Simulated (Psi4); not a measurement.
# C2F3N (trifluoromethylisocyanide) at B3LYP/6-31G(d) (spherical functions), part 2 of 2

Psi4 1.11.

### 3 The doublet cation: the energy at UB3LYP/6-31G(d) (spherical functions)

Input file job.json:

```json
{
 "schema_name": "qcschema_input",
 "schema_version": 1,
 "molecule": {
  "schema_name": "qcschema_molecule",
  "schema_version": 2,
  "symbols": ["C", "N", "C", "F", "F", "F"],
  "geometry": [1.60224209, -3.28540225, 1.71218636, 0.72559814, -1.48685541, 0.77529794, -0.32616673, 0.66886856, -0.34854109, -2.43991989, 0.06999546, -1.5428102, 1.28083747, 1.65067577, -1.99364216, -0.84259108, 2.38271788, 1.39750916],
  "molecular_charge": 1,
  "molecular_multiplicity": 2,
  "fix_symmetry": "c1",
  "fix_com": true,
  "fix_orientation": true
 },
 "driver": "energy",
 "model": {
  "method": "b3lyp",
  "basis": "6-31G*"
 },
 "keywords": {
  "reference": "uks",
  "puream": true,
  "e_convergence": 1e-09,
  "d_convergence": 1e-08,
  "scf_type": "pk",
  "dft_radial_points": 99,
  "dft_spherical_points": 590,
  "maxiter": 100
 }
}
```

Run with:

```sh
$ psi4 --qcschema job.json -n 1 --memory 2200MB
```

stdout:

```text
Psi4 1.11 release

   => Loading Basis Set <=

    Name: 6-31G*
    Role: ORBITAL
    Keyword: BASIS

         ---------------------------------------------------------
                                   SCF
                              UKS Reference
                        1 Threads,   2098 MiB Core
         ---------------------------------------------------------

  ==> Geometry <==

    Molecular point group: c1
    Full point group: C1

    Geometry (in Bohr), charge = 1, multiplicity = 2:

       Center              X                  Y                   Z               Mass
    ------------   -----------------  -----------------  -----------------  -----------------
         C            1.602242090000    -3.285402250000     1.712186360000    12.000000000000
         N            0.725598140000    -1.486855410000     0.775297940000    14.003074004430
         C           -0.326166730000     0.668868560000    -0.348541090000    12.000000000000
         F           -2.439919890000     0.069995460000    -1.542810200000    18.998403162730
         F            1.280837470000     1.650675770000    -1.993642160000    18.998403162730
         F           -0.842591080000     2.382717880000     1.397509160000    18.998403162730

  Running in c1 symmetry.

  Rotational constants: A =      0.19151  B =      0.10589  C =      0.10589 [cm^-1]
  Rotational constants: A =   5741.43673  B =   3174.56593  C =   3174.49496 [MHz]
  Nuclear repulsion =  237.787180708941122

  Charge       = 1
  Multiplicity = 2
  Electrons    = 45
  Nalpha       = 23
  Nbeta        = 22

  ==> Algorithm <==

  SCF Algorithm Type is PK.
  DIIS enabled.
  MOM disabled.
  Fractional occupation disabled.
  Guess Type is SAD.
  Energy threshold   = 1.00e-09
  Density threshold  = 1.00e-08
  Integral threshold = 1.00e-12

  ==> Primary Basis <==

  Basis Set: 6-31G*
    Blend: 6-31G*
    Number of shells: 36
    Number of basis functions: 84
    Number of Cartesian functions: 90
    Spherical Harmonics?: true
    Max angular momentum: 2

  ==> DFT Potential <==

   => LibXC <=

    Version 7.1.2

   => Composite Functional: B3LYP <=

    B3LYP Hyb-GGA Exchange-Correlation Functional

    Deriv               =              1
    GGA                 =           TRUE
    Meta                =          FALSE

    Exchange Hybrid     =           TRUE
    MP2 Hybrid          =          FALSE

   => Exchange Functionals <=

    0.0800   Slater exchange
    0.7200         Becke 88

   => Exact (HF) Exchange <=

    0.2000               HF

   => Correlation Functionals <=

    0.1900   Vosko, Wilk & Nusair (VWN5_RPA)
    0.8100   Lee, Yang & Parr

   => LibXC Density Thresholds  <==

    XC_HYB_GGA_XC_B3LYP:  1.00E-15

   => Molecular Quadrature <=

    Radial Scheme          =       TREUTLER
    Pruning Scheme         =           NONE
    Nuclear Scheme         =       TREUTLER

    Blocking Scheme        =         OCTREE
    BS radius alpha        =              1
    Pruning alpha          =              1
    Radial Points          =             99
    Spherical Points       =            590
    Total Points           =         329762
    Total Blocks           =           2447
    Max Points             =            256
    Max Functions          =             82
    Weights Tolerance      =       1.00E-15

  ==> Integral Setup <==

  Using in-core PK algorithm.
   Calculation information:
      Number of atoms:                   6
      Number of AO shells:              36
      Number of primitives:             90
      Number of atomic orbitals:        90
      Number of basis functions:        84

      Integral cutoff                 1.00e-12
      Number of threads:                 1

  Performing in-core PK
  Using 12748470 doubles for integral storage.
  We computed 205908 shell quartets total.
  Whereas there are 222111 unique shell quartets.

  ==> DiskJK: Disk-Based J/K Matrices <==

    J tasked:                  Yes
    K tasked:                  Yes
    wK tasked:                  No
    Memory [MiB]:              874
    Schwarz Cutoff:          1E-12

  Cached 100.0% of DFT collocation blocks in 0.683 [GiB].

  Minimum eigenvalue in the overlap matrix is 3.5523554105E-03.
  Reciprocal condition number of the overlap matrix is 8.5659781661E-04.
    Using symmetric orthogonalization.

  ==> Pre-Iterations <==

  SCF Guess: Superposition of Atomic Densities via on-the-fly atomic UHF (no occupation information).

   -------------------------
    Irrep   Nso     Nmo
   -------------------------
     A         84      84
   -------------------------
    Total      84      84
   -------------------------

  ==> Iterations <==

                        Total Energy        Delta E     RMS |[F,P]|

   @UKS iter SAD:  -430.07471130763457   -4.30075e+02   0.00000e+00
   @UKS iter   1:  -429.80357126343256    2.71140e-01   7.57235e-03 DIIS/ADIIS
   @UKS iter   2:  -428.71164209853771    1.09193e+00   1.92044e-02 DIIS/ADIIS
   @UKS iter   3:  -429.89552734932857   -1.18389e+00   4.00795e-03 DIIS/ADIIS
   @UKS iter   4:  -429.95361761551555   -5.80903e-02   1.27255e-03 DIIS/ADIIS
   @UKS iter   5:  -429.95663758694582   -3.01997e-03   7.36126e-04 DIIS/ADIIS
   @UKS iter   6:  -429.95853204063064   -1.89445e-03   1.19553e-04 DIIS/ADIIS
   @UKS iter   7:  -429.95863002617955   -9.79855e-05   4.35730e-05 DIIS
   @UKS iter   8:  -429.95866654298868   -3.65168e-05   2.42646e-05 DIIS
   @UKS iter   9:  -429.95868409430585   -1.75513e-05   7.61716e-06 DIIS
   @UKS iter  10:  -429.95868553934770   -1.44504e-06   1.28026e-06 DIIS
   @UKS iter  11:  -429.95868555514096   -1.57933e-08   5.78912e-07 DIIS
   @UKS iter  12:  -429.95868555600515   -8.64190e-10   3.10150e-07 DIIS
   @UKS iter  13:  -429.95868555633729   -3.32136e-10   6.25498e-08 DIIS
   @UKS iter  14:  -429.95868555635928   -2.19984e-11   1.90811e-08 DIIS
   @UKS iter  15:  -429.95868555636258   -3.29692e-12   4.03953e-09 DIIS
  Energy and wave function converged.

  ==> Post-Iterations <==

   Electrons on quadrature grid:
      Nalpha   =   23.0000000464 ; deviation = 4.645e-08
      Nbeta    =   22.0000000450 ; deviation = 4.503e-08
      Ntotal   =   45.0000000915 ; deviation = 9.148e-08

   @Spin Contamination Metric:   2.674836767E-02
   @S^2 Expected:                7.500000000E-01
   @S^2 Observed:                7.767483677E-01
   @S   Expected:                5.000000000E-01
   @S   Observed:                5.000000000E-01

    Orbital Energies [Eh]
    ---------------------

    Alpha Occupied:

       1A    -24.971537     2A    -24.971473     3A    -24.971470
       4A    -14.762032     5A    -10.746894     6A    -10.706589
       7A     -1.572374     8A     -1.472258     9A     -1.472255
      10A     -1.326563    11A     -1.088943    12A     -0.894227
      13A     -0.846523    14A     -0.846522    15A     -0.800111
      16A     -0.741968    17A     -0.741962    18A     -0.695778
      19A     -0.695778    20A     -0.690470    21A     -0.657914
      22A     -0.657912    23A     -0.637641

    Alpha Virtual:

      24A     -0.367433    25A     -0.367431    26A     -0.093728
      27A     -0.033869    28A     -0.033861    29A     -0.010994
      30A      0.028523    31A      0.183109    32A      0.183111
      33A      0.230351    34A      0.252184    35A      0.291173
      36A      0.313304    37A      0.313313    38A      0.540315
      39A      0.540327    40A      0.552695    41A      0.853964
      42A      0.853984    43A      0.927798    44A      0.936315
      45A      0.936317    46A      1.009420    47A      1.059038
      48A      1.086797    49A      1.086817    50A      1.102893
      51A      1.114814    52A      1.114825    53A      1.157965
      54A      1.157977    55A      1.226167    56A      1.358923
      57A      1.358956    58A      1.422337    59A      1.422342
      60A      1.579256    61A      1.579333    62A      1.595743
      63A      1.615156    64A      1.625179    65A      1.625181
      66A      1.778471    67A      1.778526    68A      1.809956
      69A      1.809964    70A      1.825799    71A      1.847666
      72A      1.971268    73A      1.971340    74A      2.049309
      75A      2.146322    76A      2.349138    77A      2.349176
      78A      2.396403    79A      2.662373    80A      2.662380
      81A      2.812083    82A      2.828770    83A      2.828814
      84A      3.054138

    Beta Occupied:

       1A    -24.971390     2A    -24.971327     3A    -24.971324
       4A    -14.764162     5A    -10.746533     6A    -10.682002
       7A     -1.572154     8A     -1.471894     9A     -1.471891
      10A     -1.321362    11A     -1.079190    12A     -0.892765
      13A     -0.847075    14A     -0.847074    15A     -0.736980
      16A     -0.736972    17A     -0.695018    18A     -0.694324
      19A     -0.694324    20A     -0.655173    21A     -0.655171
      22A     -0.637648

    Beta Virtual:

      23A     -0.565324    24A     -0.330232    25A     -0.330231
      26A     -0.089552    27A     -0.032287    28A     -0.032280
      29A     -0.010244    30A      0.049653    31A      0.195674
      32A      0.195676    33A      0.240294    34A      0.287241
      35A      0.322240    36A      0.322248    37A      0.331595
      38A      0.536319    39A      0.536332    40A      0.575146
      41A      0.861662    42A      0.861686    43A      0.927905
      44A      0.940033    45A      0.940037    46A      1.016745
      47A      1.059557    48A      1.090765    49A      1.090780
      50A      1.102934    51A      1.127235    52A      1.127247
      53A      1.161270    54A      1.161282    55A      1.227396
      56A      1.388792    57A      1.388817    58A      1.433184
      59A      1.433195    60A      1.594297    61A      1.594369
      62A      1.596028    63A      1.622209    64A      1.626071
      65A      1.626079    66A      1.780048    67A      1.780099
      68A      1.811829    69A      1.811841    70A      1.827830
      71A      1.847678    72A      1.995608    73A      1.995683
      74A      2.107307    75A      2.155635    76A      2.354571
      77A      2.354605    78A      2.403389    79A      2.670504
      80A      2.670511    81A      2.812464    82A      2.831373
      83A      2.831417    84A      3.068526

    Final Occupation by Irrep:
              A
    DOCC [    22 ]
    SOCC [     1 ]
    NA   [    23 ]
    NB   [    22 ]

  @UKS Final Energy:  -429.95868555636258

   => Energetics <=

    Nuclear Repulsion Energy =            237.7871807089411220
    One-Electron Energy =               -1054.1405380862584025
    Two-Electron Energy =                 425.7774490480761642
    DFT Exchange-Correlation Energy =     -39.3827772271214940
    Empirical Dispersion Energy =           0.0000000000000000
    VV10 Nonlocal Energy =                  0.0000000000000000
    Total Energy =                       -429.9586855563625818

  UHF NO Occupations:
  HONO-2 :   21  A 1.9934418
  HONO-1 :   22  A 1.9934414
  HONO-0 :   23  A 1.0000000
  LUNO+0 :   24  A 0.0065586
  LUNO+1 :   25  A 0.0065582
  LUNO+2 :   26  A 0.0002467
  LUNO+3 :   27  A 0.0000483

Computation Completed

Properties will be evaluated at   0.000000,   0.000000,   0.000000 [a0]

Properties computed using the SCF density matrix

 Multipole Moments:

 ------------------------------------------------------------------------------------
     Multipole            Electronic (a.u.)      Nuclear  (a.u.)        Total (a.u.)
 ------------------------------------------------------------------------------------

 L = 1.  Multiply by 2.5417464519 to convert [e a0] to [Debye]
 Dipole X            :          6.2909722           -5.2794224            1.0115499
 Dipole Y            :        -12.8972497           10.8233120           -2.0739377
 Dipole Z            :          6.7224895           -5.6415316            1.0809579
 Magnitude           :                                                    2.5481210

 ------------------------------------------------------------------------------------

	total time  =         24 seconds =       0.40 minutes

    Psi4 run time: 0:00:23.55
```

The result, in JSON:

```text
{
 "driver": "energy",
 "model": {
  "method": "b3lyp",
  "basis": "6-31G*"
 },
 "success": true,
 "return_result": -429.9586855563626,
 "properties": {
  "calcinfo_nbasis": 84,
  "calcinfo_nmo": 84,
  "calcinfo_nalpha": 23,
  "calcinfo_nbeta": 22,
  "calcinfo_natom": 6,
  "nuclear_repulsion_energy": 237.78718070894112,
  "return_energy": -429.9586855563626,
  "scf_one_electron_energy": -1054.1405380862584,
  "scf_two_electron_energy": 425.77744904807616,
  "scf_xc_energy": -39.382777227121494,
  "scf_dipole_moment": [1.0115498726635588, -2.0739377470353215, 1.0809578820283976],
  "scf_total_energy": -429.9586855563626,
  "scf_iterations": 15
 }
}
```

Wall time 25 s (1 thread of AMD EPYC 7R43 (Zen 3), shared host); peak memory 1 GiB.

### 4 Results

What follows sums up all 2 parts.

Level: B3LYP/6-31G* (spherical functions).

| quantity | value |
| --- | --- |
| singlet C2F3N: total energy | -430.41730 Eh |
| singlet C2F3N: dipole moment | 1.13 D |
| singlet C2F3N: HOMO energy | -9.23 eV |
| singlet C2F3N: LUMO energy | -0.53 eV |
| singlet C2F3N: HOMO–LUMO gap | 8.70 eV |
| singlet C2F3N: largest force on an atom | 1.352 eV/Å |
| doublet cation: total energy | -429.95869 Eh |
| doublet cation: HOMO energy (highest over α and β) | -17.35 eV |
| doublet cation: LUMO energy (lowest over α and β) | -15.38 eV |
| doublet cation: ⟨S²⟩ | 0.777 |
| vertical ionisation energy (to the doublet cation) | 12.480 eV |

Removing an electron at fixed nuclei costs 12.48 eV (1204 kJ/mol). The largest force (singlet C2F3N) is 1.35 eV/Å: the shape isn't a stationary point for this species at this level. −ε(HOMO) before ionisation, 9.23 eV, is 3.25 eV below this ionisation energy. Mulliken charges (singlet C2F3N) run from -0.27 on N2 to +1.03 on C3.
